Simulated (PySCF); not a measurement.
# C₄H₄S₂: NMR shifts, electronic excitations and K edges in gas and solvents

Aim: compute the NMR shifts, electronic excitations and K edges of C₄H₄S₂ (`Sc1cccs1`), and see what a dielectric continuum does where one was used.

Programs: PySCF 2.14.0, with density-fitted response routines of our own. Each step states its level of theory. These are calculated values for one molecule, in the gas phase or a continuum, unless marked as measured. Atoms count from 0, in the outputs and in this text.

**1. The molecule as given**

10 atoms, charge 0, multiplicity 1; geometry from: GFN2-xTB.

Bonds of the start (Å): S0–C1 1.76, C1–C2 1.36, C2–C3 1.41, C3–C4 1.36, C4–S5 1.72, S5–C1 1.74, S0–H6 1.33, C2–H7 1.07, C3–H8 1.08, C4–H9 1.07.

**2. Optimising the geometry at PBE0-D3(BJ)/def2-SVP**

The job: settings as JSON, then the geometry in Å.

```
{"job": {"xc": "PBE0", "basis": "def2-SVP", "d3": "d3bj", "grid": 1, "kind": "geom"}, "charge": 0, "multiplicity": 1}
S      2.693829    -0.011068    -0.077781
C      0.940350     0.056782    -0.013154
C      0.084950    -0.970793    -0.270641
C     -1.268372    -0.589496    -0.130967
C     -1.420688     0.708507     0.227597
S      0.092660     1.512213     0.405871
H      2.889278     1.257620     0.276286
H      0.413256    -1.955217    -0.548303
H     -2.092169    -1.261157    -0.292738
H     -2.324212     1.257262     0.401303
```

Launch:

```sh
$ OMP_NUM_THREADS=1 python probes_run.py task.json out
```

The driver reads the jobs from task.json and runs them one after another.

What it wrote:

```text
step   0  E = -950.38328669  max force = 0.011913
step   1  E = -950.38461426  max force = 0.002946
step   2  E = -950.38463367  max force = 0.001186
step   3  E = -950.38463939  max force = 0.000762
step   4  E = -950.38464083  max force = 0.000704
step   5  E = -950.38464259  max force = 0.000572
step   6  E = -950.38464429  max force = 0.000103
optimisation converged
```

Wall time 27 s (1 thread of Arm Neoverse V2, shared host); peak memory 0.46 GiB.

Along the way:

| step | energy from step 0 (eV) | largest force component (eV/Å) |
| --- | --- | --- |
| 0 | 0.0000 | 0.6126 |
| 1 | -0.0361 | 0.1515 |
| 2 | -0.0367 | 0.0610 |
| 3 | -0.0368 | 0.0392 |
| 4 | -0.0368 | 0.0362 |
| 5 | -0.0369 | 0.0294 |
| 6 | -0.0369 | 0.0053 |

Close pairs (by a distance rule), those that changed most:

| bond | before (Å) | after (Å) | change (Å) |
| --- | --- | --- | --- |
| S0–H6 | 1.332 | 1.349 | +0.018 |
| C4–H9 | 1.071 | 1.089 | +0.018 |
| C2–H7 | 1.074 | 1.091 | +0.016 |
| C3–H8 | 1.075 | 1.091 | +0.016 |
| C1–C2 | 1.362 | 1.375 | +0.013 |
| C3–C4 | 1.355 | 1.368 | +0.012 |
| C2–C3 | 1.413 | 1.424 | +0.011 |
| C1–S5 | 1.736 | 1.728 | -0.007 |

The next job starts from the end point, and lists it.

| at the end point | value |
| --- | --- |
| point group (found at 0.08 Å tolerance) | Cs |
| rotational constants (GHz, main isotopes) | 5.322, 1.864, 1.380 |
| dipole moment (D) | 0.71 |

**3. Shielding tensors: PBE0/pcSseg-1 in chloroform**

The job: settings as JSON, then the geometry in Å.

```
{"job": {"kind": "nmr", "xc": "PBE0", "basis": "pcSseg-1", "solvent": "chloroform", "pop": true}, "charge": 0, "multiplicity": 1}
S      2.703944    -0.041744    -0.078188
C      0.950668     0.028560    -0.009874
C      0.096357    -1.016489    -0.269777
C     -1.271626    -0.644458    -0.137278
C     -1.438535     0.665521     0.218482
S      0.077415     1.463920     0.394844
H      2.923137     1.236778     0.292932
H      0.438531    -2.014700    -0.545522
H     -2.104380    -1.329973    -0.300505
H     -2.364674     1.211889     0.389645
```

Level: GIAO PBE0/pcSseg-1 NMR shielding, non-relativistic, IEF-PCM chloroform.

What it wrote:

```text
coarse grid: 10072 points
cycle   1  E = -950.6134393871  dE =  1.034e+00  |g| = 3.158e-01  |ddm| = 3.374e+00
cycle   2  E = -950.5901384371  dE =  2.330e-02  |g| = 4.338e-01  |ddm| = 7.282e-01
cycle   3  E = -950.6404405968  dE = -5.030e-02  |g| = 6.281e-02  |ddm| = 4.720e-01
cycle   4  E = -950.6413609556  dE = -9.204e-04  |g| = 2.868e-02  |ddm| = 8.847e-02
cycle   5  E = -950.6415489274  dE = -1.880e-04  |g| = 1.039e-02  |ddm| = 3.652e-02
cycle   6  E = -950.6415767721  dE = -2.784e-05  |g| = 2.304e-03  |ddm| = 1.285e-02
cycle   7  E = -950.6415777622  dE = -9.900e-07  |g| = 1.108e-03  |ddm| = 2.732e-03
final grid: 89816 points
cycle   8  E = -950.6824828333  dE = -1.218e-05  |g| = 9.155e-03  |ddm| = 2.970e-02
cycle   9  E = -950.6824629944  dE =  1.984e-05  |g| = 1.256e-02  |ddm| = 2.146e-02
cycle  10  E = -950.6825038966  dE = -4.090e-05  |g| = 6.069e-04  |ddm| = 1.314e-02
cycle  11  E = -950.6825039830  dE = -8.636e-08  |g| = 1.880e-04  |ddm| = 8.345e-04
cycle  12  E = -950.6825039907  dE = -7.710e-09  |g| = 7.011e-05  |ddm| = 2.207e-04
cycle  13  E = -950.6825039920  dE = -1.250e-09  |g| = 1.385e-05  |ddm| = 7.499e-05
cycle  14  E = -950.6825039920  dE = -4.229e-11  |g| = 4.763e-06  |ddm| = 2.037e-05
converged SCF energy = -950.6825039920

GIAO shielding tensors (ppm)
atom      isotropic    diamagn.    paramagn.     s11        s22        s33       span
  0 S      532.294    1053.795    -521.501    285.853    515.421    795.609    509.756
  1 C       44.644     265.769    -221.125    -36.833     45.284    125.480    162.312
  2 C       55.956     250.168    -194.212    -26.666     50.011    144.523    171.189
  3 C       50.705     252.268    -201.563    -31.529     37.748    145.896    177.425
  4 C       54.881     259.629    -204.748    -28.312     56.488    136.467    164.780
  5 S      257.791    1056.991    -799.201    110.913    322.726    339.733    228.820
  6 H       26.660      27.688      -1.029     18.883     26.416     34.680     15.797
  7 H       24.290      30.476      -6.186     20.693     23.875     28.304      7.611
  8 H       24.144      29.655      -5.511     21.159     24.006     27.268      6.110
  9 H       24.277      30.025      -5.748     21.311     23.999     27.523      6.212
```

It took 11 s on 1 thread of Arm Neoverse V2, shared host; peak memory 0.75 GiB.

Shifts follow as δ = σ(reference) − σ, with reference shieldings (ppm) from runs at the same level and on the same kind of geometry: ¹H TMS 31.25, ¹³C TMS 185.2, ³³S CS2 495. The references are single molecules in the same continuum.

| atoms | environment | σ (ppm) | δ (ppm) |
| --- | --- | --- | --- |
| C1 | aromatic carbon bearing sulfur | 44.6 | 140.5 |
| C3 | aromatic CH | 50.7 | 134.5 |
| C4 | aromatic CH next to the ring sulfur | 54.9 | 130.3 |
| C2 | aromatic CH | 56.0 | 129.2 |
| H8 | hydrogen on an aromatic CH | 24.14 | 7.10 |
| H9 | hydrogen on an aromatic CH next to the ring sulfur | 24.28 | 6.97 |
| H7 | hydrogen on an aromatic CH | 24.29 | 6.96 |
| H6 | hydrogen on a thiol sulfur | 26.66 | 4.59 |
| S5 | aromatic ring sulfur | 258 | 238 |
| S0 | thiol sulfur | 532 | -37 |

The run also stored atomic charges by several schemes (e):

| atoms | Mulliken | IAO | Hirshfeld | ESP fit |
| --- | --- | --- | --- | --- |
| S0 | 0.02 | 0.03 | -0.03 | -0.22 |
| C1 | -0.51 | -0.28 | -0.06 | -0.24 |
| C2 | -0.01 | -0.21 | -0.09 | 0.10 |
| C3 | -0.08 | -0.18 | -0.07 | -0.49 |
| C4 | -0.29 | -0.33 | -0.09 | -0.08 |
| S5 | 0.29 | 0.33 | 0.09 | 0.04 |

Mayer bond orders: S0–C1 1.05, C1–C2 1.50, C2–C3 1.27, C3–C4 1.59, C4–S5 1.14, S5–C1 1.13.

Ring of atoms C1, C2, C3, C4, S5: NICS(0) -12.3, NICS(1) -10.7, NICS(1)zz -24.5 ppm (means of both faces).

**4. NMR shieldings: PBE0/pcSseg-1 in dimethylsulfoxide**

Settings changed since step 3:

```diff
@@ -1,2 +1,2 @@
-{"job": {"kind": "nmr", "xc": "PBE0", "basis": "pcSseg-1", "solvent": "chloroform", "pop": true}, "charge": 0, "multiplicity": 1}
+{"job": {"kind": "nmr", "xc": "PBE0", "basis": "pcSseg-1", "solvent": "dimethylsulfoxide", "pop": false}, "charge": 0, "multiplicity": 1}
 S      2.703944    -0.041744    -0.078188
```

Method: GIAO PBE0/pcSseg-1 NMR shielding, non-relativistic, IEF-PCM dimethylsulfoxide.

What it wrote:

```text
coarse grid: 10072 points
cycle   1  E = -950.6167202334  dE =  1.031e+00  |g| = 3.109e-01  |ddm| = 3.373e+00
cycle   2  E = -950.5970220014  dE =  1.970e-02  |g| = 4.167e-01  |ddm| = 6.899e-01
cycle   3  E = -950.6429748298  dE = -4.595e-02  |g| = 5.949e-02  |ddm| = 4.322e-01
cycle   4  E = -950.6437691848  dE = -7.944e-04  |g| = 2.841e-02  |ddm| = 8.227e-02
cycle   5  E = -950.6439586252  dE = -1.894e-04  |g| = 9.442e-03  |ddm| = 3.430e-02
cycle   6  E = -950.6439813901  dE = -2.276e-05  |g| = 2.077e-03  |ddm| = 1.154e-02
cycle   7  E = -950.6439821823  dE = -7.921e-07  |g| = 9.872e-04  |ddm| = 2.402e-03
final grid: 89816 points
cycle   8  E = -950.6848762193  dE = -1.266e-05  |g| = 9.001e-03  |ddm| = 2.981e-02
cycle   9  E = -950.6848587861  dE =  1.743e-05  |g| = 1.212e-02  |ddm| = 2.066e-02
cycle  10  E = -950.6848966572  dE = -3.787e-05  |g| = 5.156e-04  |ddm| = 1.229e-02
cycle  11  E = -950.6848967179  dE = -6.076e-08  |g| = 1.430e-04  |ddm| = 6.945e-04
cycle  12  E = -950.6848967220  dE = -4.066e-09  |g| = 6.982e-05  |ddm| = 1.826e-04
cycle  13  E = -950.6848967232  dE = -1.241e-09  |g| = 1.274e-05  |ddm| = 6.701e-05
cycle  14  E = -950.6848967233  dE = -3.979e-11  |g| = 5.064e-06  |ddm| = 1.720e-05
converged SCF energy = -950.6848967233

GIAO shielding tensors (ppm)
atom      isotropic    diamagn.    paramagn.     s11        s22        s33       span
  0 S      536.891    1053.895    -517.004    291.647    519.205    799.820    508.173
  1 C       44.624     265.795    -221.171    -36.881     45.458    125.296    162.177
  2 C       55.666     250.170    -194.504    -26.932     49.315    144.615    171.547
  3 C       50.499     252.278    -201.779    -31.797     37.080    146.214    178.011
  4 C       54.190     259.606    -205.415    -29.163     55.048    136.686    165.849
  5 S      257.438    1056.891    -799.454    112.407    322.636    337.269    224.861
  6 H       26.373      27.440      -1.067     18.578     26.030     34.511     15.932
  7 H       24.212      30.446      -6.235     20.593     23.802     28.239      7.646
  8 H       24.067      29.621      -5.553     21.057     23.943     27.202      6.145
  9 H       24.158      29.937      -5.779     21.166     23.884     27.425      6.259
```

Wall time 9.2 s (1 thread of Arm Neoverse V2, shared host); peak memory 0.75 GiB.

Key values: δ C1 140.9, C3 135.0, C4 131.3, C2 129.8, H8 7.17, H9 7.08 ppm.

**5. Nuclear shieldings: WP04/pcSseg-1 in chloroform**

Settings changed since step 4:

```diff
@@ -1,2 +1,2 @@
-{"job": {"kind": "nmr", "xc": "PBE0", "basis": "pcSseg-1", "solvent": "dimethylsulfoxide", "pop": false}, "charge": 0, "multiplicity": 1}
+{"job": {"kind": "nmr", "xc": "WP04", "basis": "pcSseg-1", "solvent": "chloroform", "pop": false}, "charge": 0, "multiplicity": 1}
 S      2.703944    -0.041744    -0.078188
```

Method: GIAO WP04/pcSseg-1 NMR shielding, non-relativistic, IEF-PCM chloroform.

What it wrote:

```text
coarse grid: 10072 points
cycle   1  E = -962.5350920181  dE =  9.113e-01  |g| = 5.321e-01  |ddm| = 3.409e+00
cycle   2  E = -962.4672698103  dE =  6.782e-02  |g| = 6.996e-01  |ddm| = 1.196e+00
cycle   3  E = -962.5981450766  dE = -1.309e-01  |g| = 1.670e-01  |ddm| = 8.268e-01
cycle   4  E = -962.6051542281  dE = -7.009e-03  |g| = 4.108e-02  |ddm| = 2.044e-01
cycle   5  E = -962.6054763900  dE = -3.222e-04  |g| = 2.261e-02  |ddm| = 5.654e-02
cycle   6  E = -962.6055967291  dE = -1.203e-04  |g| = 5.616e-03  |ddm| = 2.292e-02
cycle   7  E = -962.6056037745  dE = -7.045e-06  |g| = 2.394e-03  |ddm| = 6.460e-03
final grid: 89816 points
cycle   8  E = -962.6608791547  dE = -2.027e-05  |g| = 8.017e-03  |ddm| = 3.482e-02
cycle   9  E = -962.6608434014  dE =  3.575e-05  |g| = 1.401e-02  |ddm| = 1.902e-02
cycle  10  E = -962.6608953730  dE = -5.197e-05  |g| = 1.690e-03  |ddm| = 1.295e-02
cycle  11  E = -962.6608960961  dE = -7.232e-07  |g| = 4.004e-04  |ddm| = 1.738e-03
cycle  12  E = -962.6608961376  dE = -4.144e-08  |g| = 8.409e-05  |ddm| = 4.948e-04
cycle  13  E = -962.6608961389  dE = -1.391e-09  |g| = 4.101e-05  |ddm| = 1.158e-04
cycle  14  E = -962.6608961394  dE = -4.068e-10  |g| = 1.327e-05  |ddm| = 4.968e-05
converged SCF energy = -962.6608961394

GIAO shielding tensors (ppm)
atom      isotropic    diamagn.    paramagn.     s11        s22        s33       span
  0 S      463.190    1057.469    -594.279    204.655    452.831    732.083    527.428
  1 C       27.793     266.193    -238.401    -52.632     26.366    109.644    162.276
  2 C       43.583     251.556    -207.973    -40.903     38.450    133.203    174.106
  3 C       38.810     253.182    -214.372    -44.710     26.828    134.312    179.023
  4 C       40.230     260.145    -219.915    -44.581     41.390    123.882    168.463
  5 S      209.558    1060.932    -851.374     52.369    275.593    300.711    248.342
  6 H       27.533      28.493      -0.960     19.992     27.513     35.092     15.100
  7 H       24.910      31.257      -6.347     21.577     24.341     28.811      7.234
  8 H       24.752      30.267      -5.515     22.031     24.761     27.463      5.432
  9 H       24.764      30.454      -5.690     22.084     24.586     27.621      5.538
```

Run time: 9.3 s. Hardware: 1 thread of Arm Neoverse V2, shared host; peak memory 0.75 GiB.

In short: δ C1 145.3, C3 134.3, C4 132.9, C2 129.5, H8 6.80, H9 6.78 ppm.

**6. NMR shieldings: wB97X-D/pcSseg-1 in chloroform**

Settings changed since step 5:

```diff
@@ -1,2 +1,2 @@
-{"job": {"kind": "nmr", "xc": "WP04", "basis": "pcSseg-1", "solvent": "chloroform", "pop": false}, "charge": 0, "multiplicity": 1}
+{"job": {"kind": "nmr", "xc": "wB97X-D", "basis": "pcSseg-1", "solvent": "chloroform", "pop": false}, "charge": 0, "multiplicity": 1}
 S      2.703944    -0.041744    -0.078188
```

Level: GIAO wB97X-D/pcSseg-1 NMR shielding, non-relativistic, IEF-PCM chloroform.

What it wrote:

```text
coarse grid: 10072 points
cycle   1  E = -951.0019075573  dE =  1.212e+00  |g| = 3.138e-01  |ddm| = 3.273e+00
cycle   2  E = -951.0154858317  dE = -1.358e-02  |g| = 2.891e-01  |ddm| = 6.144e-01
cycle   3  E = -951.0346434317  dE = -1.916e-02  |g| = 4.851e-02  |ddm| = 2.672e-01
cycle   4  E = -951.0353518870  dE = -7.085e-04  |g| = 1.730e-02  |ddm| = 8.030e-02
cycle   5  E = -951.0354320307  dE = -8.014e-05  |g| = 6.913e-03  |ddm| = 2.800e-02
cycle   6  E = -951.0354454123  dE = -1.338e-05  |g| = 1.692e-03  |ddm| = 9.255e-03
cycle   7  E = -951.0354464353  dE = -1.023e-06  |g| = 4.770e-04  |ddm| = 3.127e-03
final grid: 89816 points
cycle   8  E = -951.0799418026  dE = -1.102e-04  |g| = 4.266e-03  |ddm| = 3.583e-02
cycle   9  E = -951.0799439138  dE = -2.111e-06  |g| = 2.722e-03  |ddm| = 7.262e-03
cycle  10  E = -951.0799452553  dE = -1.342e-06  |g| = 5.607e-04  |ddm| = 2.951e-03
cycle  11  E = -951.0799453562  dE = -1.009e-07  |g| = 1.848e-04  |ddm| = 8.939e-04
cycle  12  E = -951.0799453661  dE = -9.919e-09  |g| = 6.126e-05  |ddm| = 3.588e-04
cycle  13  E = -951.0799453674  dE = -1.283e-09  |g| = 2.377e-05  |ddm| = 9.500e-05
cycle  14  E = -951.0799453677  dE = -2.631e-10  |g| = 4.689e-06  |ddm| = 6.310e-05
converged SCF energy = -951.0799453677

GIAO shielding tensors (ppm)
atom      isotropic    diamagn.    paramagn.     s11        s22        s33       span
  0 S      532.430    1053.994    -521.564    283.501    509.904    803.886    520.385
  1 C       41.815     266.108    -224.293    -44.528     42.981    126.992    171.520
  2 C       54.607     251.264    -196.656    -31.101     49.935    144.988    176.088
  3 C       49.683     252.930    -203.247    -35.594     37.657    146.985    182.579
  4 C       52.457     260.133    -207.676    -34.671     54.297    137.746    172.417
  5 S      253.862    1057.419    -803.556     99.392    316.075    346.119    246.727
  6 H       26.863      27.890      -1.027     19.078     26.657     34.853     15.775
  7 H       24.390      30.574      -6.185     20.799     23.882     28.489      7.690
  8 H       24.267      29.705      -5.438     21.295     24.112     27.392      6.097
  9 H       24.330      29.999      -5.669     21.434     24.112     27.444      6.010
```

Run time: 12 s. Hardware: 1 thread of Arm Neoverse V2, shared host; peak memory 0.77 GiB.

Key values: δ C1 143.5, C3 135.6, C4 132.8, C2 130.7, H8 7.09, H9 7.03 ppm.

**7. Excited states and response: wB97X-D/def2-SVPD**

Settings changed since step 6:

```diff
@@ -1,2 +1,2 @@
-{"job": {"kind": "nmr", "xc": "wB97X-D", "basis": "pcSseg-1", "solvent": "chloroform", "pop": false}, "charge": 0, "multiplicity": 1}
+{"job": {"kind": "uv", "xc": "wB97X-D", "basis": "def2-SVPD", "dynamic": true, "nstates": 6, "ntriplets": 0}, "charge": 0, "multiplicity": 1}
 S      2.703944    -0.041744    -0.078188
```

With the program's defaults for keys left out, this is: TDDFT wB97X-D/def2-SVPD, vertical, gas phase, core orbitals frozen in the response.

What it wrote:

```text
coarse grid: 10072 points
cycle   1  E = -950.6525798521  dE =  1.168e+00  |g| = 3.114e-01  |ddm| = 5.583e+00
cycle   2  E = -950.6647093011  dE = -1.213e-02  |g| = 2.974e-01  |ddm| = 1.672e+00
cycle   3  E = -950.6859677155  dE = -2.126e-02  |g| = 5.404e-02  |ddm| = 8.485e-01
cycle   4  E = -950.6868255925  dE = -8.579e-04  |g| = 1.997e-02  |ddm| = 1.649e-01
cycle   5  E = -950.6869382504  dE = -1.127e-04  |g| = 7.844e-03  |ddm| = 5.917e-02
cycle   6  E = -950.6869559426  dE = -1.769e-05  |g| = 2.033e-03  |ddm| = 2.122e-02
cycle   7  E = -950.6869574138  dE = -1.471e-06  |g| = 5.479e-04  |ddm| = 6.991e-03
final grid: 89816 points
cycle   8  E = -950.7857878306  dE = -7.082e-05  |g| = 4.672e-03  |ddm| = 1.566e-01
cycle   9  E = -950.7857902060  dE = -2.375e-06  |g| = 3.566e-03  |ddm| = 2.147e-02
cycle  10  E = -950.7857933236  dE = -3.118e-06  |g| = 6.378e-04  |ddm| = 1.027e-02
cycle  11  E = -950.7857934543  dE = -1.307e-07  |g| = 2.225e-04  |ddm| = 1.933e-03
cycle  12  E = -950.7857934714  dE = -1.708e-08  |g| = 8.553e-05  |ddm| = 1.067e-03
cycle  13  E = -950.7857934740  dE = -2.586e-09  |g| = 3.177e-05  |ddm| = 2.456e-04
cycle  14  E = -950.7857934744  dE = -4.550e-10  |g| = 7.510e-06  |ddm| = 1.102e-04
converged SCF energy = -950.7857934744

Static polarisability (au): isotropic 84.307, principal 55.852 86.917 110.153

Singlet excitations
state   eV       nm        f      main configurations
  1   4.7051    263.5   0.00056   H->L+1 0.87
  2   5.0195    247.0   0.19065   H->L 0.96
  3   5.7292    216.4   0.00355   H->L+2 0.69
  4   5.8721    211.1   0.05502   H-1->L 0.75, H->L+5 0.20
  5   6.0304    205.6   0.00168   H-1->L+1 0.75
  6   6.1302    202.3   0.01744   H->L+3 0.67, H->L+4 0.09
```

Wall time 23 s (1 thread of Arm Neoverse V2, shared host); peak memory 0.75 GiB.

The orbitals next to the gap, with their largest atomic shares:

| orbital | eV | atoms |
| --- | --- | --- |
| HOMO−3 | -11.85 | S5 36 %, S0 27 %, C1 16 % |
| HOMO−2 | -10.62 | S0 42 %, C1 18 %, C4 16 % |
| HOMO−1 | -9.28 | S5 44 %, C2 19 %, C3 18 % |
| HOMO | -7.96 | S0 34 %, C4 19 %, C1 18 % |
| LUMO | 1.03 | S5 22 %, C1 21 %, C4 19 % |
| LUMO+1 | 1.34 | S5 36 %, S0 31 %, H6 17 % |
| LUMO+2 | 1.97 | S0 68 %, C1 9 %, S5 8 % |

With each of the 6 states as a Gaussian band of 0.4 eV half-width at 1/e, the curve within the window shown has maxima at 247 nm (ε 7,800), 211 nm (ε 3,000) L/(mol cm). Beyond the last state computed it falls off for lack of states. The curve at chosen wavelengths:

```json
{"nm": "193", "ε (L/mol/cm)": "752"}
{"nm": "197", "ε (L/mol/cm)": "1364"}
{"nm": "202", "ε (L/mol/cm)": "2226"}
{"nm": "206", "ε (L/mol/cm)": "2752"}
{"nm": "210", "ε (L/mol/cm)": "2963"}
{"nm": "215", "ε (L/mol/cm)": "2820"}
{"nm": "219", "ε (L/mol/cm)": "2628"}
{"nm": "224", "ε (L/mol/cm)": "2750"}
{"nm": "228", "ε (L/mol/cm)": "3359"}
{"nm": "232", "ε (L/mol/cm)": "4406"}
{"nm": "237", "ε (L/mol/cm)": "5985"}
{"nm": "241", "ε (L/mol/cm)": "7068"}
{"nm": "245", "ε (L/mol/cm)": "7681"}
{"nm": "250", "ε (L/mol/cm)": "7599"}
{"nm": "254", "ε (L/mol/cm)": "6917"}
{"nm": "258", "ε (L/mol/cm)": "5876"}
{"nm": "263", "ε (L/mol/cm)": "4389"}
{"nm": "267", "ε (L/mol/cm)": "3263"}
{"nm": "271", "ε (L/mol/cm)": "2306"}
{"nm": "276", "ε (L/mol/cm)": "1402"}
{"nm": "280", "ε (L/mol/cm)": "900"}
{"nm": "285", "ε (L/mol/cm)": "492"}
{"nm": "289", "ε (L/mol/cm)": "293"}
{"nm": "293", "ε (L/mol/cm)": "169"}
{"nm": "298", "ε (L/mol/cm)": "82"}
{"nm": "302", "ε (L/mol/cm)": "45"}
```

Leading natural transition orbitals of singlet state 2: the hole lies on S0 35 %; C1, C4 about 17 % each; C2 11 %; the particle on C1 24 %; S5 20 %; C4 17 %.

Leading natural transition orbitals of singlet state 1: the hole lies on S0 44 %; C1, C2, C4 about 13 % each; the particle on S0 32 %; H6 28 %; S5 20 %.

Further results of this job:

| property | computed |
| --- | --- |
| dipole moment (D) | 0.84 |
| polarisability (Å³) | 12.49 |
| HOMO–LUMO gap (eV) | 8.99 |
| −ε(HOMO) (eV) | 7.96 |
| C6 with itself (au) | 2539 |

The fields below are evaluated on a grid from the run's orbitals.

Frontier orbitals at wB97X-D/def2-SVPD, with the share of their density that lies nearest to each atom:

| orbital | energy (eV) | lies on |
| --- | --- | --- |
| HOMO | -7.96 | S0 33 %; C1, C4 about 18 % each; C2 12 % |
| LUMO | 1.03 | C1 24 %; S5 20 %; C4 19 % |

ELF in a plane through or near 10 of the atoms.

Values, 10 rows by 14 columns:
```
0.00 0.00 0.00 0.00 0.00 0.00 0.00 0.00 0.00 0.00 0.00 0.00 0.00 0.00
0.00 0.00 0.00 0.00 0.00 0.02 0.17 0.07 0.00 0.00 0.00 0.00 0.00 0.00
0.00 0.00 0.00 0.00 0.01 0.61 0.89 0.64 0.03 0.31 0.42 0.00 0.00 0.00
0.00 0.00 0.58 0.93 0.05 0.56 0.35 0.12 0.53 0.99 0.99 0.11 0.00 0.00
0.00 0.00 0.73 0.99 0.62 0.46 0.88 0.48 0.23 0.52 0.22 0.00 0.00 0.00
0.00 0.01 0.41 0.15 0.47 0.73 0.50 0.46 0.15 0.56 0.61 0.02 0.00 0.00
0.00 0.02 0.63 0.93 0.73 0.13 0.55 0.43 0.71 0.98 1.00 0.32 0.00 0.00
0.00 0.00 0.10 0.39 0.16 0.03 0.99 1.00 0.10 0.12 0.51 0.00 0.00 0.00
0.00 0.00 0.00 0.00 0.00 0.00 0.72 0.73 0.01 0.00 0.00 0.00 0.00 0.00
0.00 0.00 0.00 0.00 0.00 0.00 0.00 0.00 0.00 0.00 0.00 0.00 0.00 0.00
```
The map spans 11.3 Å across and 9.4 Å up, centred on the molecule. Atoms in the plane (x, y in Å): S0 (-2.7, -0.4), C1 (-1.0, -0.1), C2 (0.0, -1.0), C3 (1.3, -0.4), C4 (1.3, 0.9), S5 (-0.3, 1.5), H6 (-3.1, 0.9), H7 (-0.2, -2.1), H8 (2.3, -1.0), H9 (2.2, 1.6).

On the surface of density 0.002 e/bohr³ the electrostatic potential runs from -0.76 V near S0 to 1.47 V near H6.

[end of part 1 of 2]
